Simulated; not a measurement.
A run for the program: R-CCSD(T)/aug-cc-pV(T+d)Z on PH3 (SMILES P) with ghost functions, monomers drawn apart or pushed together. Files ending in .json are basis or fitting sets from the Basis Set Exchange.

Input:
```yaml
crystal:
  periodic: [false, false, false]
  atoms:
    - {symbol: P, position_ang: [-0.17174498, 0.15678966, -0.14074234]}
    - {symbol: H, position_ang: [-1.49194435, -0.11720154, 0.29923090]}
    - {symbol: H, position_ang: [-0.48995360, -0.05068976, -1.50775205]}
    - {symbol: H, position_ang: [0.26103284, -1.17997218, 0.05251970]}
basis:
  gaussian:
    orbitals: aug-cc-pV_T+d_Z.json
    ghost_atoms:
      - {symbol: H, position_ang: [0.38036656, -0.36091575, 6.03543462]}
      - {symbol: H, position_ang: [0.60562334, 0.12907350, 5.52231515]}
magnetization: {spin_polarized: false}
correlation: {method: ccsd_t, electrons: outside_noble_gas}
scf: {lower_state_search: off}
```

It printed:

```
WARN dft: RAYON_NUM_THREADS=2 ignored (pool sized by the plan → 2); use --threads N
Functional definition: HF
these checks for a lower state are left out or cut short: stability, starts, cluster_reference, orbital_swaps, neighbouring_geometries, increment
integrals: 0.49 GiB planned
921 factors; integrals over basis functions are off by at most 1.2e-3 eV
mean field: 0.33 GiB planned
mean field evaluation 1: about -9319.0161 eV, gradient 9.8e0 eV
mean field evaluation 2: about -9319.0162 eV, gradient 9.8e0 eV
mean field evaluation 4: about -9319.6296 eV, gradient 1.1e0 eV
mean field evaluation 8: about -9319.6385 eV, gradient 4.4e-4 eV
mean field -9319.63851252 eV, -342.4903982572 hartree, gradient 1.3e-6 eV, S^2 0.000000; 0 other end points of the search recorded, 0 dependent functions left out
5 core orbitals not correlated
reference -9319.63851252 eV, -342.4903982572 hartree; 4, 4 occupied and 161, 161 virtual orbitals, 921 factors
second order -4.71637550 eV of doubles, -0.00000000 eV of singles
coupled cluster: 1.26 GiB planned
cycle   1  -5.26541122 eV  change   -5.5e-1 eV  update   5.8e-2
cycle   2  -5.47217542 eV  change   -2.1e-1 eV  update   2.0e-2
cycle   3  -5.48451784 eV  change   -1.2e-2 eV  update   5.7e-3
cycle   4  -5.48247211 eV  change    2.0e-3 eV  update   1.9e-3
cycle   5  -5.48189603 eV  change    5.8e-4 eV  update   5.0e-4
cycle   6  -5.48188429 eV  change    1.2e-5 eV  update   1.5e-4
cycle   7  -5.48190340 eV  change   -1.9e-5 eV  update   4.9e-5
cycle   8  -5.48190579 eV  change   -2.4e-6 eV  update   1.5e-5
cycle   9  -5.48190373 eV  change    2.1e-6 eV  update   4.9e-6
perturbative correction -0.19494077 eV, -0.0071639411 hartree
Total energy: -9325.31535702 eV, -342.6990184446 hartree
Checks for a lower state left out: stability, starts, cluster_reference, orbital_swaps, neighbouring_geometries, increment
```

Self-consistency was reached.

Cost: very roughly 19 core-seconds.
